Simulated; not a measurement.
System: HgO (Pnma, No. 62). Method: LDA (PAW).

Numerical settings: plane-wave cutoff 520 eV, 6×6×10 k mesh (along the axes of the cell as run), Fermi–Dirac smearing 0.01 eV, scalar-relativistic PAW data made under PBE.

Cell (relaxed at this level):

```
HgO
1.0
    6.58037     0.00000     0.00000
    0.00000     5.39054     0.00000
    0.00000     0.00000     3.47744
Hg O
4 4
Cartesian
  4.04507   4.04291   2.60701
  2.53530   1.34764   0.87044
  5.82548   1.34764   0.86829
  0.75489   4.04291   2.60916
  5.68561   4.04291   0.29611
  0.89476   1.34764   3.18134
  4.18494   1.34764   2.03483
  2.39543   4.04291   1.44262
```

Estimate the band gap, smallest direct gap on the k points sampled and Γ–Γ gap that the calculation returns.


- band gap: 1.24 eV
- smallest direct gap on the k points sampled: 1.58 eV
- Γ–Γ gap: 2.23 eV

Spin–orbit coupling is not included.

Computed values are for the static lattice.

The program is a quantum-chemistry and plane-wave code.
